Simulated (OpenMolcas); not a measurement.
# doublet [SiH2]+: a chain of runs

Aim: a series of 9 runs (ROHF/pcseg-0, CASSCF(5,6)/pcseg-0, CASPT2(5,6)/pcseg-0, CASPT2[IPEA 0](5,6)/pcseg-0, SC-NEVPT2(5,6)/pcseg-0, PC-NEVPT2(5,6)/pcseg-0, MC-PDFT[tPBE](5,6)/pcseg-0, MRCI(5,6)/pcseg-0, and more) of doublet [SiH2]+. 

The calculation is run with OpenMolcas 26.06.

1 further run of the same task is left out (set aside as unsound or not needed).

## (1) The molecule

The species is [SiH2]+ (3 atoms), meant as a doublet with charge +1. SMILES of the parent species: `[SiH2]`. The coordinates come from a PBE0-D4/def2-TZVP relaxation. That shape belongs to the parent species and isn't relaxed for this state.

Bond lengths: Si1–H2 1.525 Å, Si1–H3 1.525 Å. Angles: H2–Si1–H3 91.2°.

## (2) The energy at ROHF/pcseg-0 (run 1)

The input, step1.inp:

```
* H2Si Hartree-Fock
>>> EXPORT MOLCAS_PRINT=2
&GATEWAY
BASLIB=$CurrDir
BASISSET
Si.pcseg-0....
Si1 -0.491200 0.468600 -0.213600 angstrom
End of Basis
BASISSET
H.pcseg-0....
H2 0.840300 0.578600 0.522500 angstrom
H3 -0.349100 -1.047200 -0.308900 angstrom
End of Basis
&SEWARD
&SCF
UHF
CHARGE=1
SPIN=2
PRORBITALS=1 1
&RASSCF
FILEORB=$Project.UnaOrb
SPIN=2
NACTEL=1 0 0
INACTIVE=7
RAS2=1
OUTORBITALS=Canonical
ORBLISTING=Nothing
```

The basis set pcseg-0 is read from a file made from the Basis Set Exchange's data (not shown).

Launch:

```
$ export MOLCAS_MEM=1860
$ pymolcas step1.inp > step1.log
```

Log, shortened:

```text
--- Start Module: gateway ---
[...]
--- Stop Module: gateway /rc=_RC_ALL_IS_WELL_ ---
[...]
      Basis functions           17
[...]
--- Start Module: scf ---
[...]
       Convergence after  13 Iterations
[...]
::    Total SCF energy                               -289.3094112808
[...]
      Total spin, S                                     0.5014757090
[...]
--- Stop Module: scf /rc=_RC_ALL_IS_WELL_ ---
[...]
--- Start Module: rasscf ---
[...]
      Number of active orbitals                  1
[...]
      Spin quantum number                      0.5
[...]
      Active orbitals                            1
[...]
      Number of CSFs                             1
[...]
      Number of root(s) required                 1
[...]
      Convergence after  7 iterations
[...]
      printout of CI-coefficients larger than  0.05 for root  1
      energy=    -289.308570
      conf/sym  1     Coeff  Weight
             1  u   1.00000 1.00000
      Natural orbitals and occupation numbers for root  1
      sym 1:   1.000000
      ************************************************************************************************************************
      *                                                    Final results                                                     *
[...]
::    RASSCF root number  1 Total energy:   -289.30857005
[...]
      Total electronic charge=   15.000000
      Total            charge=    1.000000
[...]
      Dipole Moment (debye):
      Origin of the operator (angstrom)=   -0.4417    0.4214   -0.1921
                   X= -2.4907E-01               Y=  2.3763E-01               Z= -1.0831E-01           Total=  3.6088E-01
      Center of Charge (angstrom)
[...]
--- Stop Module: rasscf /rc=_RC_ALL_IS_WELL_ ---
[...]
```

Run time: 6.6 s. Hardware: 1 thread of AMD EPYC 7R43 (Zen 3), shared host; peak memory 0.36 GiB.

## (3) The energy at CASSCF(5,6)/pcseg-0 (run 2)

The input, step2.inp:

```
&GATEWAY
 BasLib
 $CurrDir
 BasisSet
 Si.pcseg-0....
 Si1 -0.491200 0.468600 -0.213600 angstrom
 End of Basis
 BasisSet
 H.pcseg-0....
 H2 0.840300 0.578600 0.522500 angstrom
 H3 -0.349100 -1.047200 -0.308900 angstrom
 End of Basis

&SEWARD

&RASSCF
 FileOrb
 $CurrDir/step1.RasOrb
 Spin
 2
 Nactel
 5 0 0
 Inactive
 5
 Ras2
 6
 OrbListing
 Nothing
 OrbAppear
 Compact
```

The basis set pcseg-0 is read from a file made from the Basis Set Exchange's data (not shown).

Launch:

```
$ export MOLCAS_MEM=1860
$ pymolcas step2.inp > step2.log
```

Log, shortened:

```text
--- Start Module: gateway ---
[...]
--- Stop Module: gateway /rc=_RC_ALL_IS_WELL_ ---
--- Start Module: seward ---
[...]
      Basis functions           17
--- Stop Module: seward /rc=_RC_ALL_IS_WELL_ ---
[...]
--- Start Module: rasscf ---
[...]
      Number of active orbitals                  6
[...]
      Spin quantum number                      0.5
[...]
      Active orbitals                            6
[...]
      Number of CSFs                           210
[...]
      Number of root(s) required                 1
[...]
      Convergence after 10 iterations
[...]
      printout of CI-coefficients larger than  0.05 for root  1
      energy=    -289.354273
      conf/sym  111111     Coeff  Weight
             1  22u000   0.97786 0.95622
            15  20200u   0.05671 0.00322
            17  ud20u0  -0.07528 0.00567
            38  2u00ud   0.05301 0.00281
            40  u20200   0.05550 0.00308
            52  20u020   0.08531 0.00728
[...]
      Natural orbitals and occupation numbers for root  1
      sym 1:   1.967035   1.953279   1.002265   0.014226   0.034657   0.028538
      ************************************************************************************************************************
      *                                                    Final results                                                     *
[...]
::    RASSCF root number  1 Total energy:   -289.35427293
[...]
      Total electronic charge=   15.000000
      Total            charge=    1.000000
[...]
      Dipole Moment (debye):
      Origin of the operator (angstrom)=   -0.4417    0.4214   -0.1921
                   X= -1.1200E-01               Y=  1.0687E-01               Z= -4.8703E-02           Total=  1.6229E-01
      Center of Charge (angstrom)
[...]
--- Stop Module: rasscf /rc=_RC_ALL_IS_WELL_ ---
[...]
```

It took 5.7 s on 1 thread of AMD EPYC 7R43 (Zen 3), shared host; peak memory 0.36 GiB.

## (4) A single-point energy at CASPT2(5,6)/pcseg-0 (run 3)

The input, step3.inp:

```
&gateway
  baslib=$CurrDir
  basisset
  Si.pcseg-0....
  Si1 -0.491200 0.468600 -0.213600 angstrom
  End of Basis
  basisset
  H.pcseg-0....
  H2 0.840300 0.578600 0.522500 angstrom
  H3 -0.349100 -1.047200 -0.308900 angstrom
  End of Basis

&seward

&rasscf
  fileorb=$CurrDir/step2.RasOrb
  spin=2
  nactel=5 0 0
  inactive=5
  ras2=6
  orblisting=Nothing
  orbappear=Compact

&caspt2
  ipea=0.25
  imaginary=0.1
  frozen=5
```

The basis set pcseg-0 is read from a file made from the Basis Set Exchange's data (not shown).

Launch:

```
$ export MOLCAS_MEM=1860
$ pymolcas step3.inp > step3.log
```

Log, shortened:

```text
--- Start Module: gateway ---
[...]
--- Stop Module: gateway /rc=_RC_ALL_IS_WELL_ ---
[...]
      Basis functions           17
[...]
--- Start Module: rasscf ---
[...]
      Number of active orbitals                  6
[...]
      Spin quantum number                      0.5
[...]
      Active orbitals                            6
[...]
      Number of CSFs                           210
[...]
      Number of root(s) required                 1
[...]
      Convergence after  4 iterations
[...]
      printout of CI-coefficients larger than  0.05 for root  1
      energy=    -289.354273
      conf/sym  111111     Coeff  Weight
             1  22u000  -0.97786 0.95621
            15  20200u  -0.05671 0.00322
            17  ud20u0   0.07529 0.00567
            38  2u00ud  -0.05302 0.00281
            40  u20200  -0.05550 0.00308
            52  20u020  -0.08532 0.00728
[...]
      Natural orbitals and occupation numbers for root  1
      sym 1:   1.967033   1.953270   1.002265   0.014225   0.034665   0.028542
      ************************************************************************************************************************
      *                                                    Final results                                                     *
[...]
::    RASSCF root number  1 Total energy:   -289.35427293
[...]
      Total electronic charge=   15.000000
      Total            charge=    1.000000
[...]
      Dipole Moment (debye):
      Origin of the operator (angstrom)=   -0.4417    0.4214   -0.1921
                   X= -1.1186E-01               Y=  1.0673E-01               Z= -4.8639E-02           Total=  1.6208E-01
      Center of Charge (angstrom)
[...]
--- Stop Module: rasscf /rc=_RC_ALL_IS_WELL_ ---
[...]
--- Start Module: caspt2 ---
[...]
 ###    WARNING: User changed nr of frozen orbitals.                         ###
 ###############################################################################
[...]
      E2 (Variational):          -0.0083385955
      Total energy:            -289.3626115251
[...]
      Reference weight:           0.99606
[...]
::    CASPT2 Root  1     Total energy:   -289.36261153
[...]
--- Stop Module: caspt2 /rc=_RC_ALL_IS_WELL_ ---
[...]
```

Wall time 4.5 s (1 thread of AMD EPYC 7R43 (Zen 3), shared host); peak memory 0.37 GiB.

Runs 4 to 8 aren't shown in full; the table further down has their settings and results.

## (5) A single-point energy at MRACPF(5,6)/pcseg-0 (run 9)

The input, step9.input:

```
* H2Si MR-ACPF
>>> EXPORT MOLCAS_PRINT=2

&gateway
 baslib=$CurrDir
 basisset
 Si.pcseg-0....
 Si1 -0.491200 0.468600 -0.213600 angstrom
 End of Basis
 basisset
 H.pcseg-0....
 H2 0.840300 0.578600 0.522500 angstrom
 H3 -0.349100 -1.047200 -0.308900 angstrom
 End of Basis

&seward

&rasscf
 fileorb=$CurrDir/step2.RasOrb
 spin=2
 nactel=5 0 0
 inactive=5
 ras2=6
 orblisting=Nothing
 orbappear=Compact

&motra
 lumorb
 frozen=5

&guga
 electrons=5
 spin=2
 inactive=0
 active=6
 ciall=1

&mrci
 acpf
```

The basis set pcseg-0 is read from a file made from the Basis Set Exchange's data (not shown).

Launch:

```
$ export MOLCAS_MEM=1860
$ pymolcas step9.input > step9.log
```

Log, shortened:

```text
--- Start Module: gateway ---
[...]
--- Stop Module: gateway /rc=_RC_ALL_IS_WELL_ ---
[...]
      Basis functions           17
[...]
      Number of active orbitals                  6
[...]
      Spin quantum number                      0.5
[...]
      Active orbitals                            6
[...]
      Number of CSFs                           210
[...]
      Number of root(s) required                 1
[...]
      Convergence after  4 iterations
[...]
      printout of CI-coefficients larger than  0.05 for root  1
      energy=    -289.354273
      conf/sym  111111     Coeff  Weight
             1  22u000  -0.97786 0.95621
            15  20200u  -0.05671 0.00322
            17  ud20u0   0.07529 0.00567
            38  2u00ud  -0.05302 0.00281
            40  u20200  -0.05550 0.00308
            52  20u020  -0.08532 0.00728
[...]
      Natural orbitals and occupation numbers for root  1
      sym 1:   1.967033   1.953270   1.002265   0.014225   0.034665   0.028542
      ************************************************************************************************************************
      *                                                    Final results                                                     *
[...]
::    RASSCF root number  1 Total energy:   -289.35427293
[...]
      Dipole Moment (debye):
      Origin of the operator (angstrom)=   -0.4417    0.4214   -0.1921
                   X= -1.1186E-01               Y=  1.0673E-01               Z= -4.8639E-02           Total=  1.6208E-01
      Center of Charge (angstrom)
[...]
      *** WARNING: Default frozen orbitals is overwritten by user input.
      *** Default values:   2
[...]
--- Start Module: guga ---
[...]
--- Stop Module: guga /rc=_RC_ALL_IS_WELL_ ---
--- Start Module: mrci ---
[...]
       USE THE DEFAULT ACPF G-VALUE GFAC=  0.40000000000000002
[...]
    MR ACPF CALCULATION.
[...]
            REFERENCE CI ENERGY:  -289.35427293
[...]
        ACPF CORRELATION ENERGY:    -0.01074699
                    ACPF ENERGY:  -289.36501992
[...]
      Total electronic charge=   15.000000
      Total            charge=    1.000000
[...]
  ACPF State   1     Total energy:   -289.36501992
[...]
--- Stop Module: mrci /rc=_RC_ALL_IS_WELL_ ---
[...]
```

Wall time 5.1 s (1 thread of AMD EPYC 7R43 (Zen 3), shared host); peak memory 0.36 GiB.

## (6) Overview of the runs

```csv
run,level,active rule,inactive,energy (Eh),wall time
1,ROHF/pcseg-0,–,–,-289.308570,6.6 s
2,"CASSCF(5,6)/pcseg-0",full valence,5,-289.354273,5.7 s
3,"CASPT2(5,6)/pcseg-0",full valence,5,-289.362612,4.5 s
4,"CASPT2[IPEA 0](5,6)/pcseg-0",full valence,5,-289.362931,5.1 s
5,"SC-NEVPT2(5,6)/pcseg-0",full valence,5,-289.361863,4.8 s
6,"PC-NEVPT2(5,6)/pcseg-0",full valence,5,-289.362013,4.8 s
7,"MC-PDFT[tPBE](5,6)/pcseg-0",full valence,5,-289.744723,5.1 s
8,"MRCI(5,6)/pcseg-0",full valence,5,-289.364977,5.1 s
9,"MRACPF(5,6)/pcseg-0",full valence,5,-289.365020,5.1 s
```

## (7) What came out

| quantity | value |
| --- | --- |
| run 9, MRACPF(5,6)/pcseg-0: total energy | -289.36502 Eh |

**Reading.** Below the ROHF energy at the same shape and in the same basis (pcseg-0): CASSCF(5,6) -45.7 mEh; CASPT2(5,6) -54.0 mEh; CASPT2[IPEA 0](5,6) -54.4 mEh; SC-NEVPT2(5,6) -53.3 mEh; PC-NEVPT2(5,6) -53.4 mEh; MRCI(5,6) -56.4 mEh. Active-space methods hold only the correlation inside their space unless a perturbation or CI step follows. All runs together took 47 s, the longest 6.6 s.
